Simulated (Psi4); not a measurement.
# SVWN5/6-31G(d) (spherical functions) run of C3H7F (1-fluoropropane)

What is the vertical ionisation energy of C3H7F (1-fluoropropane) at SVWN5/6-31G* (spherical functions)? Input form: a Python script.

The results are computed with Psi4 1.11.

6 further runs of the same task are left out: 5 that didn't finish, 1 set aside as unsound or not needed. Runs told in other sessions of the task aren't counted.

### 1 Starting point

C3H7F has 11 atoms, charge 0, and is taken as a singlet. As SMILES, `CCCF`. The shape is that of a PBE0-D4/def2-TZVP optimisation. This is one conformer, not always the lowest.

Bond lengths: C1–C2 1.519 Å, C2–C3 1.507 Å, C3–F4 1.387 Å, C1–H5 1.091 Å, C1–H6 1.092 Å, C1–H7 1.094 Å, C2–H8 1.095 Å, C2–H9 1.096 Å, C3–H10 1.096 Å, C3–H11 1.094 Å. Some angles: C1–C2–C3 113.2°, C2–C3–F4 110.4°, C1–C2–H8 110.4°, C1–C2–H9 110.4°, C3–C2–H8 108.6°, C3–C2–H9 107.4°, C2–C1–H5 110.9°, C2–C1–H6 111.2°, C2–C1–H7 111.1°, C2–C3–H10 111.3°.

### 2 Energy and forces at SVWN5/6-31G(d) (spherical functions)

job.py

```python
import psi4

psi4.set_memory(2200000000)
psi4.set_num_threads(1)
psi4.core.set_output_file('psi4.out', False)

m = psi4.geometry("""
C     -0.54732138     2.35350271    -0.29088554
C      0.89136492    -0.08482981    -0.76176750
C      0.01593039    -2.23739794     0.88463749
F     -2.49014881    -2.81436912     0.37715154
H     -2.56460402     2.09340081    -0.63290707
H      0.11837244     3.86365845    -1.52884513
H     -0.31458271     2.98894202     1.66188185
H      0.71492119    -0.65537592    -2.74242724
H      2.91301282     0.18755532    -0.40396675
H      0.13829016    -1.74589907     2.89224473
H      1.12476499    -3.94920635     0.54490253
units au
symmetry c1
""")

options = {'basis': '6-31G*', 'puream': True, 'e_convergence': 1e-09, 'd_convergence': 1e-08, 'scf_type': 'pk', 'dft_radial_points': 99, 'dft_spherical_points': 590}
psi4.set_options(options)

e, wfn = psi4.gradient('scf', dft_functional={"name": "SVWN5", "x_functionals": {"LDA_X": {}}, "c_functionals": {"LDA_C_VWN": {}}}, return_wfn=True)
print('gradient / Eh bohr^-1')
print(e.np.round(6))
print(f'energy = {wfn.energy():.10f} Eh')
for k, v in sorted(psi4.core.scalar_variables().items()):
    print(f'{k:45s} {v:18.10f}')
```

Launch:

```bash
python job.py
```

psi4.out:

```text
[...]
  Running in c1 symmetry.
[...]
  Nuclear repulsion =  130.744369179972807
[...]
  Multiplicity = 1
[...]
  Nalpha       = 17
  Nbeta        = 17
[...]
    Number of basis functions: 70
[...]
   @RKS iter   1:  -216.16813029762463   -4.36282e-02   1.26037e-02 DIIS/ADIIS
[...]
   @RKS iter  12:  -216.58379423297868   -1.05160e-12   3.47542e-09 DIIS
[...]
    Orbital Energies [Eh]
    ---------------------
    Doubly Occupied:
       1A    -24.056242     2A     -9.832900     3A     -9.772765
       4A     -9.758604     5A     -1.058776     6A     -0.708464
       7A     -0.610818     8A     -0.527257     9A     -0.438905
      10A     -0.431129    11A     -0.400495    12A     -0.374733
      13A     -0.332790    14A     -0.319970    15A     -0.298211
      16A     -0.265508    17A     -0.263685
[...]
  @RKS Final Energy:  -216.58379423297868
   => Energetics <=
    Nuclear Repulsion Energy =            130.7443691799728072
    One-Electron Energy =                -556.9057023929567549
    Two-Electron Energy =                 237.1517760665158221
    DFT Exchange-Correlation Energy =     -27.5742370865105499
    Empirical Dispersion Energy =           0.0000000000000000
    VV10 Nonlocal Energy =                  0.0000000000000000
    Total Energy =                       -216.5837942329786756
[...]
 Multipole Moments:
 ------------------------------------------------------------------------------------
     Multipole            Electronic (a.u.)      Nuclear  (a.u.)        Total (a.u.)
 ------------------------------------------------------------------------------------
 L = 1.  Multiply by 2.5417464519 to convert [e a0] to [Debye]
 Dipole X            :         -3.6772690            4.2568865            0.5796175
 Dipole Y            :         -4.9903218            5.1952610            0.2049392
 Dipole Z            :          0.5743476           -0.5286460            0.0457016
 Magnitude           :                                                    0.6164780
[...]
  -Total Gradient:
     Atom            X                  Y                   Z
    ------   -----------------  -----------------  -----------------
       1       -0.005506232828     0.009377492508     0.002114536304
       2        0.007860392581    -0.001272695763    -0.008939032068
       3        0.012973552421    -0.003604739966     0.009579190578
       4       -0.003398191639    -0.003663131493     0.000614238118
       5        0.008248472321     0.002462698025     0.001051804223
       6       -0.002473746734    -0.006178158504     0.004832459398
       7       -0.000836707638    -0.002340543152    -0.008009679921
       8        0.000860187329     0.002622064147     0.007789302951
       9       -0.008176934066    -0.001384996181    -0.000997025114
      10       -0.002622568635    -0.003178539557    -0.009168228258
      11       -0.006917592010     0.007163342002     0.001133468075
[...]
```

On the terminal:

```text
gradient / Eh bohr^-1
[[-0.005506  0.009377  0.002115]
 [ 0.00786  -0.001273 -0.008939]
 [ 0.012974 -0.003605  0.009579]
 [-0.003398 -0.003663  0.000614]
 [ 0.008248  0.002463  0.001052]
 [-0.002474 -0.006178  0.004832]
 [-0.000837 -0.002341 -0.00801 ]
 [ 0.00086   0.002622  0.007789]
 [-0.008177 -0.001385 -0.000997]
 [-0.002623 -0.003179 -0.009168]
 [-0.006918  0.007163  0.001133]]
energy = -216.5837942330 Eh
CURRENT ENERGY                                   -216.5837942330
CURRENT REFERENCE ENERGY                         -216.5837942330
DD SOLVATION ENERGY                                 0.0000000000
DFT FUNCTIONAL TOTAL ENERGY                      -216.5837942330
DFT TOTAL ENERGY                                 -216.5837942330
DFT VV10 ENERGY                                     0.0000000000
DFT XC ENERGY                                     -27.5742370865
GRID ELECTRONS ALPHA                               16.9999999841
GRID ELECTRONS BETA                                16.9999999841
GRID ELECTRONS TOTAL                               33.9999999683
NUCLEAR REPULSION ENERGY                          130.7443691800
ONE-ELECTRON ENERGY                              -556.9057023930
PCM POLARIZATION ENERGY                             0.0000000000
PE ENERGY                                           0.0000000000
SCF ITERATION ENERGY                             -216.5837942330
SCF ITERATIONS                                     12.0000000000
SCF TOTAL ENERGY                                 -216.5837942330
TWO-ELECTRON ENERGY                               237.1517760665
XC GRID RADIAL POINTS                              99.0000000000
XC GRID SPHERICAL POINTS                          590.0000000000
XC GRID TOTAL POINTS                           601909.0000000000
```

Wall time 17 s (1 thread of AMD EPYC 7R43 (Zen 3), shared host); peak memory 0.57 GiB.

### 3 The doublet cation, same level

calc.py

```python
import psi4

psi4.set_memory('2200 MB')
psi4.set_num_threads(1)
psi4.core.set_output_file('output.dat', False)

m = psi4.geometry("""
1 2
C     -0.289630     1.245420    -0.153930
C      0.471690    -0.044890    -0.403110
C      0.008430    -1.183980     0.468130
F     -1.317730    -1.489300     0.199580
H     -1.357130     1.107780    -0.334920
H      0.062640     2.044560    -0.809030
H     -0.166470     1.581680     0.879430
H      0.378320    -0.346810    -1.451230
H      1.541500     0.099250    -0.213770
H      0.073180    -0.923890     1.530510
H      0.595200    -2.089830     0.288350
units angstrom
symmetry c1
""")

psi4.set_options({
    'basis': '6-31G*',
    'reference': 'uks',
    'puream': True,
    'e_convergence': 1e-09,
    'd_convergence': 1e-06,
    'scf_type': 'pk',
    'dft_radial_points': 99,
    'dft_spherical_points': 590,
    'maxiter': 100,
    'soscf': True,
    'soscf_start_convergence': 0.001,
})

e, wfn = psi4.gradient("scf", dft_functional={"name": "SVWN5", "x_functionals": {"LDA_X": {}}, "c_functionals": {"LDA_C_VWN": {}}}, return_wfn=True)
print('gradient / Eh bohr^-1')
print(e.np.round(6))
print(f'energy = {wfn.energy():.10f} Eh')
for k, v in sorted(psi4.core.scalar_variables().items()):
    print(f'{k:45s} {v:18.10f}')
```

Launch:

```bash
python calc.py
```

output.dat:

```text
[...]
  Running in c1 symmetry.
[...]
  Nuclear repulsion =  130.744369235261161
[...]
  Multiplicity = 2
[...]
  Nalpha       = 17
  Nbeta        = 16
[...]
    Number of basis functions: 70
[...]
   @UKS iter   1:  -215.70721073634701    4.17291e-01   1.33249e-02 DIIS/ADIIS
[...]
   @UKS iter  46:  -216.18240537459729   -6.41649e-10   3.82868e-07 SOKS, nmicro=conv
[...]
   @S^2 Observed:                7.505713213E-01
[...]
  @UKS Final Energy:  -216.18240537459729
   => Energetics <=
    Nuclear Repulsion Energy =            130.7443692352611606
    One-Electron Energy =                -547.9512850992448421
    Two-Electron Energy =                 228.2073295074402495
    DFT Exchange-Correlation Energy =     -27.1828190180538662
    Empirical Dispersion Energy =           0.0000000000000000
    VV10 Nonlocal Energy =                  0.0000000000000000
    Total Energy =                       -216.1824053745972947
  UHF NO Occupations:
  HONO-2 :   15  A 1.9999424
  HONO-1 :   16  A 1.9999211
[...]
 Multipole Moments:
 ------------------------------------------------------------------------------------
     Multipole            Electronic (a.u.)      Nuclear  (a.u.)        Total (a.u.)
 ------------------------------------------------------------------------------------
 L = 1.  Multiply by 2.5417464519 to convert [e a0] to [Debye]
 Dipole X            :         -3.3260543            4.2568865            0.9308321
 Dipole Y            :         -4.3200476            5.1952610            0.8752134
 Dipole Z            :          0.5143017           -0.5286460           -0.0143443
 Magnitude           :                                                    1.2777530
[...]
  -Total Gradient:
     Atom            X                  Y                   Z
    ------   -----------------  -----------------  -----------------
       1       -0.004980543131     0.048876140572    -0.004150412204
       2        0.010622586269    -0.065243559830    -0.001486419344
       3        0.041273943269     0.039654062472     0.008419832263
       4       -0.029832739074    -0.011370163974    -0.005637821311
       5        0.008247592661    -0.002436947538     0.011104813399
       6       -0.003497895652    -0.018828500025     0.008365589636
       7       -0.010317197577    -0.010965013322    -0.008042468855
       8        0.010072087554     0.013215910845     0.010905621502
       9       -0.009815126428     0.003362817689    -0.012032762796
      10       -0.001946844016    -0.012484947648    -0.012468274005
      11       -0.009814067930     0.016223031411     0.005023864877
[...]
```

The script printed:

```text
gradient / Eh bohr^-1
[[-0.004981  0.048876 -0.00415 ]
 [ 0.010623 -0.065244 -0.001486]
 [ 0.041274  0.039654  0.00842 ]
 [-0.029833 -0.01137  -0.005638]
 [ 0.008248 -0.002437  0.011105]
 [-0.003498 -0.018829  0.008366]
 [-0.010317 -0.010965 -0.008042]
 [ 0.010072  0.013216  0.010906]
 [-0.009815  0.003363 -0.012033]
 [-0.001947 -0.012485 -0.012468]
 [-0.009814  0.016223  0.005024]]
energy = -216.1824053746 Eh
CURRENT ENERGY                                   -216.1824053746
CURRENT REFERENCE ENERGY                         -216.1824053746
DD SOLVATION ENERGY                                 0.0000000000
DFT FUNCTIONAL TOTAL ENERGY                      -216.1824053746
DFT TOTAL ENERGY                                 -216.1824053746
DFT VV10 ENERGY                                     0.0000000000
DFT XC ENERGY                                     -27.1828190181
GRID ELECTRONS ALPHA                               17.0000000121
GRID ELECTRONS BETA                                15.9999999758
GRID ELECTRONS TOTAL                               32.9999999878
NUCLEAR REPULSION ENERGY                          130.7443692353
ONE-ELECTRON ENERGY                              -547.9512850992
PCM POLARIZATION ENERGY                             0.0000000000
PE ENERGY                                           0.0000000000
SCF ITERATION ENERGY                             -216.1824053746
SCF ITERATIONS                                     46.0000000000
SCF TOTAL ENERGY                                 -216.1824053746
TWO-ELECTRON ENERGY                               228.2073295074
XC GRID RADIAL POINTS                              99.0000000000
XC GRID SPHERICAL POINTS                          590.0000000000
XC GRID TOTAL POINTS                           601910.0000000000
```

It took 7.5 min on 1 thread of AMD EPYC 7R43 (Zen 3), shared host; peak memory 0.56 GiB.

### 4 What came out

At SVWN5/6-31G* (spherical functions):

| quantity | value |
| --- | --- |
| singlet C3H7F: total energy | -216.58379 Eh |
| singlet C3H7F: dipole moment | 1.57 D |
| singlet C3H7F: HOMO energy | -7.18 eV |
| singlet C3H7F: LUMO energy | 1.77 eV |
| singlet C3H7F: HOMO–LUMO gap | 8.94 eV |
| singlet C3H7F: largest force on an atom | 0.850 eV/Å |
| doublet cation: total energy | -216.18241 Eh |
| doublet cation: HOMO energy (highest over α and β) | -14.38 eV |
| doublet cation: LUMO energy (lowest over α and β) | -14.26 eV |
| doublet cation: ⟨S²⟩ | 0.751 |
| doublet cation: largest force on an atom | 3.400 eV/Å |
| vertical ionisation energy (to the doublet cation) | 10.922 eV |

In words: The vertical ionisation energy comes to 10.92 eV (252 kcal/mol). The largest force (singlet C3H7F) is 0.85 eV/Å: the shape isn't a stationary point for this species at this level. −ε(HOMO) before ionisation, 7.18 eV, is 3.75 eV below this ionisation energy.
